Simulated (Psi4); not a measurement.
# SiO2 (silicon dioxide molecule) at M06-L/pcseg-2 (sweep point 3)

What is the vertical ionisation energy of SiO2 (silicon dioxide molecule) at M06-L/pcseg-2 (sweep point 3)? 

The results are computed with Psi4 1.11.

### Step 1. Starting point

SiO2 has 3 atoms, charge 0, and is taken as a singlet. As SMILES, `O=[Si]=O`. The shape is that of a PBE0-D4/def2-TZVP optimisation.

Bond lengths: O1–Si2 1.506 Å, Si2–O3 1.506 Å. Angles: O1–Si2–O3 180.0°.

### Step 2. The energy at M06-L/pcseg-2 (sweep point 3)

File o2si.inp:

```
memory 1.6 GB

molecule mol {
  0 1
  O      1.31851861     2.32360724     0.98031432
  Si    -0.00001890     0.00000000     0.00000000
  O     -1.31851861    -2.32362614    -0.98031432
  units au
  symmetry c1
}

set {
  basis pcseg-2
  puream true
  scf_type pk
  dft_radial_points 99
  dft_spherical_points 590
}

energy_value, wavefunction = energy("m06-l", return_wfn=True)
```

On the command line:

```bash
psi4 -n 1 o2si.inp o2si.out
```

o2si.out:

```text
[...]
  Running in c1 symmetry.
[...]
  Nuclear repulsion =   89.956439058073471
[...]
  Multiplicity = 1
[...]
  Nalpha       = 15
  Nbeta        = 15
[...]
    Number of basis functions: 94
[...]
   @RKS iter   1:  -439.47389759726951   -1.05220e-01   1.24796e-02 ADIIS/DIIS
[...]
   @RKS iter   9:  -439.98770233001414   -9.78373e-08   4.57506e-07 DIIS
[...]
    Orbital Energies [Eh]
    ---------------------
    Doubly Occupied:
       1A    -65.847457     2A    -18.987751     3A    -18.987750
       4A     -5.304214     5A     -3.614700     6A     -3.614700
       7A     -3.602981     8A     -0.973490     9A     -0.950128
      10A     -0.435665    11A     -0.364215    12A     -0.350481
      13A     -0.350481    14A     -0.313451    15A     -0.313451
[...]
  @RKS Final Energy:  -439.98770233001414
   => Energetics <=
    Nuclear Repulsion Energy =             89.9564390580734710
    One-Electron Energy =                -787.6007611505867771
    Two-Electron Energy =                 295.7830544239732831
    DFT Exchange-Correlation Energy =     -38.1264346614741214
    Empirical Dispersion Energy =           0.0000000000000000
    VV10 Nonlocal Energy =                  0.0000000000000000
    Total Energy =                       -439.9877023300141445
[...]
 Multipole Moments:
 ------------------------------------------------------------------------------------
     Multipole            Electronic (a.u.)      Nuclear  (a.u.)        Total (a.u.)
 ------------------------------------------------------------------------------------
 L = 1.  Multiply by 2.5417464519 to convert [e a0] to [Debye]
 Dipole X            :         -0.0000230           -0.0000001           -0.0000230
 Dipole Y            :         -0.0000004           -0.0000000           -0.0000004
 Dipole Z            :         -0.0000012           -0.0000000           -0.0000012
 Magnitude           :                                                    0.0000231
[...]
```

It took 16 s on 1 thread of Intel Xeon at 2.70GHz, shared host; peak memory 0.86 GiB.

### Step 3. The doublet cation

File o2si.dat:

```
memory 1600 mb

molecule {
  1 2
  O      1.31851861     2.32360724     0.98031432
  Si    -0.00001890     0.00000000     0.00000000
  O     -1.31851861    -2.32362614    -0.98031432
  units au
  symmetry c1
}

set globals {
  basis                pcseg-2
  reference            uks
  puream               true
  scf_type             pk
  dft_radial_points    99
  dft_spherical_points 590
  maxiter              100
}

energy_value, wavefunction = energy("m06-l", return_wfn=True)
```

On the command line:

```bash
psi4 o2si.dat o2si.out -n 1
```

o2si.out:

```text
[...]
  Running in c1 symmetry.
[...]
  Nuclear repulsion =   89.956439058073471
[...]
  Multiplicity = 2
[...]
  Nalpha       = 15
  Nbeta        = 14
[...]
    Number of basis functions: 94
[...]
   @UKS iter   1:  -439.29556094633824    7.31171e-02   8.43956e-03 DIIS/ADIIS
[...]
   @UKS iter  10:  -439.54227806796507   -1.25731e-08   2.68609e-07 DIIS
[...]
   @S^2 Observed:                7.767076431E-01
[...]
    Orbital Energies [Eh]
    ---------------------
    Alpha Occupied:
       1A    -66.173948     2A    -19.334552     3A    -19.334551
       4A     -5.629546     5A     -3.939479     6A     -3.938795
       7A     -3.929346     8A     -1.316811     9A     -1.295198
      10A     -0.747503    11A     -0.691184    12A     -0.684209
      13A     -0.668203    14A     -0.659251    15A     -0.631507
    Alpha Virtual:
      16A     -0.426962    17A     -0.326570    18A     -0.313670
      19A     -0.091584    20A     -0.063014    21A     -0.059270
      22A      0.012208    23A      0.123175    24A      0.124849
      25A      0.124895    26A      0.135932    27A      0.156403
[...]
  @UKS Final Energy:  -439.54227806796507
   => Energetics <=
    Nuclear Repulsion Energy =             89.9564390580734710
    One-Electron Energy =                -777.8919152116849318
    Two-Electron Energy =                 286.1936447147847957
    DFT Exchange-Correlation Energy =     -37.8004466291383849
    Empirical Dispersion Energy =           0.0000000000000000
    VV10 Nonlocal Energy =                  0.0000000000000000
    Total Energy =                       -439.5422780679650714
[...]
 Multipole Moments:
 ------------------------------------------------------------------------------------
     Multipole            Electronic (a.u.)      Nuclear  (a.u.)        Total (a.u.)
 ------------------------------------------------------------------------------------
 L = 1.  Multiply by 2.5417464519 to convert [e a0] to [Debye]
 Dipole X            :         -0.0000245           -0.0000001           -0.0000245
 Dipole Y            :         -0.0000005           -0.0000000           -0.0000005
 Dipole Z            :         -0.0000152           -0.0000000           -0.0000152
 Magnitude           :                                                    0.0000289
[...]
```

Wall time 23 s (1 thread of Intel Xeon at 2.70GHz, shared host); peak memory 0.86 GiB.

### Step 4. Outcome

At M06-L/pcseg-2 (sweep point 3):

| quantity | value |
| --- | --- |
| singlet SiO2: total energy | -439.98770 Eh |
| singlet SiO2: dipole moment | 0.00 D |
| singlet SiO2: HOMO energy | -8.53 eV |
| singlet SiO2: LUMO energy | -3.94 eV |
| singlet SiO2: HOMO–LUMO gap | 4.59 eV |
| doublet cation: total energy | -439.54228 Eh |
| doublet cation: HOMO energy (highest over α and β) | -16.68 eV |
| doublet cation: LUMO energy (lowest over α and β) | -15.77 eV |
| doublet cation: ⟨S²⟩ | 0.777 |
| vertical ionisation energy (to the doublet cation) | 12.121 eV |

In words: Removing an electron at fixed nuclei costs 12.12 eV (280 kcal/mol). −ε(HOMO) before ionisation, 8.53 eV, is 3.59 eV below this ionisation energy.
